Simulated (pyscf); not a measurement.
A first-order saddle from PySCF, ωB97X-D3(BJ)/def2-SVP:

```
C
H 1 1.1026
H 1 1.1742 2 99.29
H 3 1.1054 1 64.09 2 -106.51
C 4 1.4643 3 137.13 1 -2.64
H 5 1.0980 4 141.28 3 0.59
H 5 1.0994 6 107.34 1 113.83
H 5 1.1037 6 111.04 7 124.26
S 1 1.7477 2 123.33 3 117.40
```

Surface: singlet, charge 0. Lowest wavenumbers (cm⁻¹): 1081i, 259, 315, 628, 749.

Q: What reaction is this the transition state of?

A: CH₄ (SMILES C) + H₂C=S (SMILES C=S) ⇌ H₃C–CH=S (SMILES CC=S) + H₂ (SMILES [H][H]), a concerted two-bond exchange read from left to right: C–H, C–H broken and C–C, H–H formed. At ωB97M-D3(BJ)/def2-TZVP it lies +73.6 kcal/mol from the left side and +63.4 kcal/mol from the right (each side as separated species at their lowest minima found). At the saddle there is also a short C–H contact that neither side keeps. This saddle turned up in a search for another step; its sides and bond changes are read from the two ends of the descent. The same reactants have a lower exit, to H₃C–S–CH₃ (barrier +68.4 kcal/mol at ωB97M-D3(BJ)/def2-TZVP, against +73.6 kcal/mol here). This is the saddle that the search found; another between the same sides may lie lower.
